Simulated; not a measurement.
Molecule: CCl, charge 0, multiplicity 2. SMILES: [C]Cl
Structure (B3LYP-D3(BJ)/def2-TZVP minimum search):
```
C
Cl 1 1.6564
```
Charge 0, spin multiplicity 2.

Wanted: enthalpy of formation at 298 K, in kcal/mol. Set-up: spin-orbit terms left out; frozen cores in correlated levels; non-relativistic; UHF or UKS for open shells. CBS(X,Y): correlation extrapolated as X^-3; Hartree-Fock from the larger set (for Q and 5 zeta extrapolated as (X+1)exp(-9√X)). First-principles rows: single points at B3LYP-D3(BJ) geometries, with unscaled harmonic terms from B3LYP/6-31G* at its own minima, enthalpies of formation by atomisation with measured atoms.

| species | coefficient | E at HF/STO-3G, Eh | E at wB97M-V/def2-TZVPD, Eh | H(298 K) - E, kcal/mol |
|---|---|---|---|---|
| [C]Cl | +1 | -491.81390 | -498.13005 | 3.31 |
| C atom | -1 | -37.19839 | -37.84643 | - |
| Cl atom | -1 | -454.54219 | -460.12609 | - |

The atoms take no thermal term, since their enthalpies of formation at 0 K are used: the result is the sum of coefficient times E, plus the molecule's thermal term, plus number times (enthalpy of formation minus H(298) - H(0)) over the atoms. Measured values of the atoms (G2/97 table in ASE), kcal/mol:

```
atom  number  enthalpy of formation of the gas at 0 K  H(298) - H(0) of the element's standard state
----  ------  ---------------------------------------  ---------------------------------------------
C          1                                   169.98                                           0.25
Cl         1                                    28.59                                           1.10
```

Coupled cluster is a level with limits of its own, used here on species with T1 under 0.025 (0.045 for open shells) and stable references: CCSD(T)/CBS(cc-pV(Q+d)Z,cc-pV(5+d)Z). Value to compare with, CCSD(T)/CBS(cc-pV(Q+d)Z,cc-pV(5+d)Z): 103.2 kcal/mol. 1 Eh = 627.5095 kcal/mol.

Task: Compute it at each level from the table, and compare with CCSD(T)/CBS(cc-pV(Q+d)Z,cc-pV(5+d)Z).

Result: 
- HF/STO-3G: the sum of coefficient times E is -0.07332 Eh, or -46.01 kcal/mol; the thermal terms add 3.31; the atoms' measured terms add 197.22. Result: 154.5 kcal/mol. Its difference against CCSD(T)/CBS(cc-pV(Q+d)Z,cc-pV(5+d)Z) is 51.3 kcal/mol.
- wB97M-V/def2-TZVPD: the sum of coefficient times E is -0.15753 Eh, or -98.85 kcal/mol; the thermal terms add 3.31; the atoms' measured terms add 197.22. Result: 101.7 kcal/mol. Its difference against CCSD(T)/CBS(cc-pV(Q+d)Z,cc-pV(5+d)Z) is -1.5 kcal/mol.
